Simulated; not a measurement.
Antiferromagnetic (type II) rock-salt NiO was calculated with BLYP (PAW).

Run with plane-wave cutoff 520 eV, 14×14×14 k mesh, Fermi–Dirac smearing 0.01 eV, spin-polarised with opposed moments, scalar-relativistic PAW data made under PBE.

Properties against volume (c/a rises slightly with volume, from 2.435 at the smallest):

Shape and atoms are relaxed at each volume.

```tsv
V (Å³/atom)	P (GPa)	direct gap at Γ (eV)	smallest gap on the k mesh (eV)
9.225	7.81	2.418	0.973
9.417	3.69	2.376	0.970
9.609	0.01	2.336	0.966
9.801	-3.29	2.298	0.961
9.993	-6.24	2.253	0.956
```

The fundamental gap (0.97 eV at the equilibrium volume, with added k points) lies elsewhere than Γ–Γ.

Note: without U or exact exchange, gaps and moments of open d shells tend to come out too small; the bulk modulus comes from volumes at which shape and atoms were relaxed.
